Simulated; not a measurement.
**AlHO2: energy of protonation at one site, by script**

Aim: the energy of protonation at one site, for AlHO2, run from a script.

Computed with the Python package of the program. Level of theory: MP2/def2-SVP.

## (1) Starting point

Bond lengths: O1–Al2 1.572 Å, Al2–O3 1.628 Å, O3–H4 0.949 Å. Angles: O1–Al2–O3 180.0°, Al2–O3–H4 179.6°.

The script holds or builds the structure itself.

## (2) Script

Input file pa.py:

```python
"""Adding a proton to AlHO2."""

import dft as az
from ase import Atoms
import numpy as np

atoms = Atoms(["O", "Al", "O", "H"], positions=[
    (-1.60583, -1.40374, -0.6512),
    (-0.47402, -0.41507, -0.19133),
    (0.69875, 0.60904, 0.2851),
    (1.3811, 1.20977, 0.55743),
])
system = az.Crystal.molecule_from_ase(atoms)

model = (
    system.calculation()
    .basis(gaussian="def2-SVP")
    .correlation("mp2")
)
symbols = [site.symbol for site in system.cartesian_sites]
start = np.array([site.position_ang for site in system.cartesian_sites], dtype=float)
summary = model.relax(force_tolerance=0.01).run().report
end = np.array(summary["positions_ang"])

# start the new hydrogen opposite the existing bonds
away = sum((end[2] - end[j]) / np.linalg.norm(end[2] - end[j]) for j in [1, 3]) + np.array([0.15, 0.1, -0.2])
proton = end[2] + 1.0 * away / np.linalg.norm(away)
acid = az.Crystal.molecule()
for symbol, place in zip(symbols, end):
    acid = acid.atom(symbol, place.tolist())
acid = acid.atom("H", proton.tolist())
protonated = (
    acid.calculation()
    .basis(gaussian="def2-SVP")
    .correlation("mp2")
    .charge(1)
    .relax(force_tolerance=0.01, max_steps=80)
)
after = protonated.run().report
xyz = np.array(after["positions_ang"])
reach = np.linalg.norm(xyz[:-1] - xyz[-1], axis=1)
print(f"base {summary['free_energy_ev']:.5f} eV, protonated {after['free_energy_ev']:.5f} eV")
print(f"the proton ends {reach.min():.3f} A from {symbols[reach.argmin()]}{reach.argmin()}")
print(f"electronic proton affinity {23.060548 * (summary['free_energy_ev'] - after['free_energy_ev']):.1f} kcal/mol")
```

## (3) The input behind the calls

The package turns the script's settings into the engine's input (first run):

```yaml
crystal:
  periodic: [false, false, false]
  atoms:
    - { symbol: O, position_ang: [-1.60583, -1.40374, -0.6512] }
    - { symbol: Al, position_ang: [-0.47402, -0.41507, -0.19133] }
    - { symbol: O, position_ang: [0.69875, 0.60904, 0.2851] }
    - { symbol: H, position_ang: [1.3811, 1.20977, 0.55743] }
basis:
  gaussian:
    orbitals: def2-SVP
correlation:
  method: mp2
relax:
  f_tol: 0.01
```

## (4) Launch

The run is started by

```
> python pa.py
```

The program printed:

```text
base -10680.02058 eV, protonated -10687.49904 eV
the proton ends 0.979 A from O2
electronic proton affinity 172.5 kcal/mol
```

Run time: 19 s. Hardware: 1 thread of Arm Neoverse V1, shared host; peak memory 0.18 GiB.

## (5) What changed from run to run

The engine's inputs for the other runs:

Run 2, against run 1:

```diff
@@ -4,4 +4,5 @@
-    - { symbol: O, position_ang: [-1.60583, -1.40374, -0.6512] }
-    - { symbol: Al, position_ang: [-0.47402, -0.41507, -0.19133] }
-    - { symbol: O, position_ang: [0.69875, 0.60904, 0.2851] }
-    - { symbol: H, position_ang: [1.3811, 1.20977, 0.55743] }
+    - { symbol: O, position_ang: [-1.6221111294570163, -1.31901737119499, -0.7548441255936433] }
+    - { symbol: Al, position_ang: [-0.42529746090583365, -0.43604018851655285, -0.1093202693452759] }
+    - { symbol: O, position_ang: [0.8197819740601546, 0.46845433023738686, 0.576131218006135] }
+    - { symbol: H, position_ang: [1.2276266163026959, 1.2866032294741565, 0.2880331769327843] }
+    - { symbol: H, position_ang: [1.4630215068180705, 0.16776800835983574, 1.2802836442130803] }
@@ -10,0 +12 @@
+total_charge: 1.0
@@ -14,0 +17 @@
+  max_steps: 80
```

## (6) What the script built

Run 2 starts from these 5 atoms:

```xyz
5

O    -1.622   -1.319   -0.755
Al   -0.425   -0.436   -0.109
O     0.820    0.468    0.576
H     1.228    1.287    0.288
H     1.463    0.168    1.280
```

## (7) The engine's runs

From the records of these 2 runs:

```csv
run,system,energy (eV),SCF cycles in all,CPU time (s)
1,AlHO2,-10680.0206,171,12
2,"AlH2O2, charge +1",-10687.4990,111,6.5
```

Totals carry meaning only in balanced differences at one level of theory.

## (8) How the relaxation of run 1 went

Step by step:

```csv
step,E - E(step 1) (eV),largest force component (eV/Å)
1,0.0000,1.7121
2,-0.0488,0.7857
3,-0.0633,0.0572
4,-0.0634,0.0021
5,-0.0634,0.0013
6,-0.0634,0.0016
7,-0.0634,0.0045
8,-0.0634,0.0110
9,-0.0634,0.0503
10,-0.0634,0.0861
11,-0.0635,0.1567
12,-0.0645,0.1864
13,-0.0700,0.1943
14,-0.0763,0.6037
15,-0.0857,0.6109
16,-0.0955,0.0431
17,-0.0956,0.0031
```

Step 1 is the start.

Before: Bond lengths: O1–Al2 1.572 Å, Al2–O3 1.628 Å, O3–H4 0.949 Å. Angles: O1–Al2–O3 180.0°, Al2–O3–H4 179.6°.

After: Bond lengths: O1–Al2 1.621 Å, Al2–O3 1.685 Å, O3–H4 0.958 Å. Angles: O1–Al2–O3 179.3°, Al2–O3–H4 130.6°.

## (9) Path of the relaxation of run 2

Relaxation path:

```csv
step,E - E(step 1) (eV),largest force component (eV/Å)
1,0.0000,3.6618
2,-0.1384,3.0125
3,-0.3436,1.6330
4,-0.3905,0.0700
5,-0.3896,0.2551
6,-0.3907,0.0167
7,-0.3908,0.0013
```

Step 1 is the start. Step 5 was tried and not accepted.

Before: Bond lengths: O1–Al2 1.621 Å, Al2–O3 1.685 Å, O3–H4 0.958 Å, O3–H5 1.000 Å. Angles: O1–Al2–O3 179.3°, Al2–O3–H4 130.6°, Al2–O3–H5 126.9°, H4–O3–H5 101.2°.

After: Bond lengths: O1–Al2 1.618 Å, Al2–O3 1.874 Å, O3–H4 0.979 Å, O3–H5 0.979 Å. Angles: O1–Al2–O3 179.9°, Al2–O3–H4 126.0°, Al2–O3–H5 125.9°, H4–O3–H5 108.1°.

## (10) Outcome

```
                             quantity           value
           electronic proton affinity  172.5 kcal/mol
                        runs compared               2
     moves of the relaxation of run 1              16
               energy gained in run 1        0.096 eV
last largest force component of run 1     0.0031 eV/Å
     moves of the relaxation of run 2               5
               energy gained in run 2        0.391 eV
last largest force component of run 2     0.0013 eV/Å
```

**Reading.** Run 1: After 16 moves the largest shift is 0.345 Å, of atom 3 (O). Run 2: After 5 moves the largest shift is 0.111 Å, of atom 3 (O). The proton is put on one chosen atom, which needn't be the most basic site, so the molecule's proton affinity can be higher; the ends are stationary points, not checked by frequencies, and zero-point and thermal terms count only where printed.
